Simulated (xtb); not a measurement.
# C5H8 (cyclopentene): GFN0-xTB

What is the vertical singlet–triplet gap of C5H8 (cyclopentene) at GFN0-xTB? 

Program for the calculation: xtb 6.7.1.

8 further runs of the same task are left out: 8 set aside as unsound or not needed.

**1. The molecule**

The species is C5H8 (13 atoms), meant as a singlet with charge 0. As SMILES, `C1=CCCC1`. Geometry: relaxed at PBE0-D4/def2-TZVP. This is one conformer, not always the lowest.

Bond lengths: C1–C2 1.328 Å, C2–C3 1.501 Å, C3–C4 1.538 Å, C1–C5 1.501 Å, C4–C5 1.538 Å, C1–H6 1.084 Å, C2–H7 1.084 Å, C3–H8 1.094 Å, C3–H9 1.098 Å, C4–H10 1.091 Å, C4–H11 1.093 Å, C5–H12 1.094 Å, C5–H13 1.098 Å. Some angles: C1–C2–C3 111.9°, C2–C1–C5 111.9°, C2–C3–C4 102.9°, C3–C4–C5 105.5°, C1–C5–C4 102.9°, C1–C2–H7 125.0°, C3–C2–H7 123.1°, C2–C1–H6 125.0°, C5–C1–H6 123.1°, C2–C3–H8 113.1°.

**2. Energy and forces at GFN0-xTB**

File .CHRG:

```
0
```

File .UHF:

```
0
```

File in.coord:

```
$coord angs
    -0.7816300     1.0769900     0.2354300  C
    -0.7246300     0.1026900     1.1360500  C
     0.2557100    -0.9648200     0.7456000  C
     0.5456400    -0.6431300    -0.7302300  C
     0.1503400     0.8316700    -0.9153700  C
    -1.3879200     1.9711100     0.3252300  H
    -1.2778000     0.0853600     2.0681500  H
    -0.1350300    -1.9768100     0.8847600  H
     1.1591400    -0.8955200     1.3655200  H
     1.5798500    -0.8446000    -1.0137300  H
    -0.0913900    -1.2659100    -1.3634100  H
    -0.3109700     1.0227300    -1.8884300  H
     1.0186700     1.5002400    -0.8495800  H
$end
```

Launch:

```sh
$ xtb --grad --gfn 0 -- in.coord > run.log
```

Standard output:

```text
* xtb version 6.7.1
[...]
          :  # basis functions                  36          :
[...]
          :  # electrons                        28          :
[...]
 Zeroth order Hamiltonian       ...        0 min,  0.000 sec ( 11.594%)
[...]
         ::                     SUMMARY                     ::
         :::::::::::::::::::::::::::::::::::::::::::::::::::::
         :: total energy             -14.983282990649 Eh    ::
         :: gradient norm              0.020790087512 Eh/a0 ::
         :: HOMO-LUMO gap              4.812427338916 eV    ::
         ::.................................................::
         :: H0 energy                -15.220862916290 Eh    ::
         :: repulsion energy           0.252138741544 Eh    ::
         :: electrostat energy        -0.011158218457 Eh    ::
         :: -> Gsolv                   0.000000000000 Eh    ::
         ::    -> Gsasa                0.000000000000 Eh    ::
         ::    -> Gshift               0.000000000000 Eh    ::
         :: dispersion energy         -0.003400597446 Eh    ::
         :: short-range corr.          0.000000000000 Eh    ::
         :: add. restraining           0.000000000000 Eh    ::
         :: total charge              -0.000000000000 e     ::
         :::::::::::::::::::::::::::::::::::::::::::::::::::::
[...]
        14        2.0000           -0.4290508             -11.6751 (HOMO)
        15                         -0.2521973              -6.8626 (LUMO)
[...]
     #   Z          covCN         q      C6AA      α(0)
     1   6 C        2.937    -0.131    33.034     9.397
     2   6 C        2.937    -0.131    33.034     9.397
     3   6 C        3.839    -0.079    24.615     7.145
     4   6 C        3.841    -0.139    25.906     7.330
     5   6 C        3.839    -0.079    24.614     7.145
     6   1 H        0.925     0.089     1.887     2.148
     7   1 H        0.925     0.089     1.887     2.148
     8   1 H        0.924     0.058     2.225     2.333
     9   1 H        0.924     0.064     2.152     2.294
    10   1 H        0.924     0.064     2.156     2.296
    11   1 H        0.924     0.075     2.031     2.229
    12   1 H        0.924     0.058     2.225     2.333
    13   1 H        0.924     0.064     2.152     2.294
[...]
     #   Z sym  total        # sym  WBO       # sym  WBO       # sym  WBO
 ---------------------------------------------------------------------------
     1   6 C    3.985 --     2 C    1.941     5 C    1.019     6 H    0.971
     2   6 C    3.985 --     1 C    1.941     3 C    1.019     7 H    0.971
     3   6 C    3.990 --     2 C    1.019     4 C    1.006     8 H    0.971
                             9 H    0.962
     4   6 C    3.989 --     5 C    1.006     3 C    1.006    10 H    0.981
                            11 H    0.980
     5   6 C    3.990 --     1 C    1.019     4 C    1.006    12 H    0.971
                            13 H    0.962
     6   1 H    0.986 --     1 C    0.971
     7   1 H    0.986 --     2 C    0.971
     8   1 H    0.988 --     3 C    0.971
     9   1 H    0.988 --     3 C    0.962
    10   1 H    0.985 --     4 C    0.981
[...]
          | TOTAL ENERGY              -14.983282990649 Eh   |
          | GRADIENT NORM               0.020790087512 Eh/α |
          | HOMO-LUMO GAP               4.812427338916 eV   |
           -------------------------------------------------
[...]
```

Standard error:

```text
normal termination of xtb
```

It took 0.038 s on 1 thread of Intel Xeon Platinum 8259CL at 2.50GHz (Skylake/Cascade Lake), shared host.

**3. The triplet, same level**

File coord:

```
$coord
     -1.477066630791      2.035216138961      0.444898221521  c
     -1.369352241688      0.194055975738      2.146823363881  c
      0.483221867328     -1.823245559561      1.408979798521  c
      1.031110162641     -1.215339562531     -1.379934707985  c
      0.284101425576      1.571628526068     -1.729798602699  c
     -2.622788682891      3.724858061511      0.614595627512  h
     -2.414692042047      0.161307021998      3.908237084645  h
     -0.255169718608     -3.735629500421      1.671954086024  h
      2.190457140099     -1.692287539125      2.580458817699  h
      2.985483817990     -1.596062684859     -1.915672064317  h
     -0.172702070530     -2.392223198425     -2.576471495576  h
     -0.587648132975      1.932679599439     -3.568615505527  h
      1.925007311373      2.835042721209     -1.605473520960  h
$end
```

Launch:

```sh
$ xtb coord --uhf 2 --gfn0 --grad --parallel 1 | tee xtb.out
```

Standard output (excerpt; [...] marks lines left out):

```text
* xtb version 6.7.1
[...]
[WARNING] Please study the warnings concerning your input carefully
-1- prog_main_parseArguments: The use of '--gfn0' is discouraged, please use '--gfn 0' next time
########################################################################
[...]
          :  # basis functions                  36          :
[...]
          :  # electrons                        28          :
[...]
 Zeroth order Hamiltonian       ...        0 min,  0.000 sec ( 11.155%)
[...]
         ::                     SUMMARY                     ::
         :::::::::::::::::::::::::::::::::::::::::::::::::::::
         :: total energy             -14.806429540152 Eh    ::
         :: gradient norm              0.281415847912 Eh/a0 ::
         :: HOMO-LUMO gap              3.080514520372 eV    ::
         ::.................................................::
         :: H0 energy                -15.044009465787 Eh    ::
         :: repulsion energy           0.252138741538 Eh    ::
         :: electrostat energy        -0.011158218457 Eh    ::
         :: -> Gsolv                   0.000000000000 Eh    ::
         ::    -> Gsasa                0.000000000000 Eh    ::
         ::    -> Gshift               0.000000000000 Eh    ::
         :: dispersion energy         -0.003400597446 Eh    ::
         :: short-range corr.          0.000000000000 Eh    ::
         :: add. restraining           0.000000000000 Eh    ::
         :: total charge               0.000000000000 e     ::
         :::::::::::::::::::::::::::::::::::::::::::::::::::::
[...]
        15        1.0000           -0.2521973              -6.8626 (HOMO)
        16                         -0.1389905              -3.7821 (LUMO)
[...]
          | TOTAL ENERGY              -14.806429540152 Eh   |
          | GRADIENT NORM               0.281415847912 Eh/α |
          | HOMO-LUMO GAP               3.080514520372 eV   |
           -------------------------------------------------
[...]
```

Standard error:

```text
normal termination of xtb
```

Wall time 0.038 s (1 thread of Intel Xeon Platinum 8259CL at 2.50GHz (Skylake/Cascade Lake), shared host).

**4. Results**

At GFN0-xTB:

| quantity | value |
| --- | --- |
| singlet: total energy | -14.98328 Eh |
| singlet: dipole moment | 0.38 D |
| singlet: HOMO energy | -11.68 eV |
| singlet: LUMO energy | -6.86 eV |
| singlet: HOMO–LUMO gap | 4.81 eV |
| singlet: dispersion energy | -8.93 kJ/mol |
| singlet: largest force on an atom | 0.554 eV/Å |
| singlet: mean polarisability (D4 model) | 58.5 bohr³ |
| triplet: total energy | -14.80643 Eh |
| triplet: dipole moment | 1.63 D |
| triplet: HOMO energy (partly filled) | -6.86 eV |
| triplet: LUMO energy | -3.78 eV |
| triplet: dispersion energy | -8.93 kJ/mol |
| triplet: largest force on an atom | 10.204 eV/Å |
| triplet: mean polarisability (D4 model) | 58.5 bohr³ |
| vertical energy of the triplet above the singlet | 4.812 eV |

**Reading.** The method runs without spin polarisation, so open shells lack the exchange term that lowers high spin: such gaps come out too high and can have the wrong sign. The largest force (singlet) is 0.55 eV/Å: the shape isn't a stationary point for this species at this level. At this shape the triplet lies 4.81 eV (111 kcal/mol) above the singlet.
